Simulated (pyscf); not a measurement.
Single points on ωB97X-D3(BJ)/def2-SVP structures (PySCF, gas phase).

Problem. For PH₃ (SMILES P) + BH₃ (SMILES B) → H₂B–PH₂ (SMILES BP) + H₂ (SMILES [H][H]), a four-centre exchange (singlet surface; H–P, B–H broken, B–P, H–H formed), PBE/def2-TZVP gives ΔE‡ = -0.08 eV and ΔE = -0.32 eV (zero: the separated reactants). In which direction and how far do r²SCAN/def2-TZVP, PBE0-D3(BJ)/def2-TZVP, ωB97M-D3(BJ)/def2-TZVP move these?

Solution. r²SCAN: ΔE‡ = 0.06 eV, ΔE = -0.29 eV; PBE0-D3(BJ): ΔE‡ = 0.04 eV, ΔE = -0.25 eV; ωB97M-D3(BJ): ΔE‡ = 0.35 eV, ΔE = -0.12 eV. PBE's barrier lies under all of them, by 0.12 to 0.43 eV. Its reaction energy lies under all of them, by 0.02 to 0.20 eV. At PBE this geometry lies under the reactants; this is a single point on another level's saddle, and PBE's own saddle was not searched. A saddle can lie under the separated reactants where they first form a bound complex. The reactants may also form a dative adduct at BH₃; it and routes through it were not searched. At the saddle there is also a short B–H contact that neither side keeps. This is the saddle that the search found; another between the same sides may lie lower.
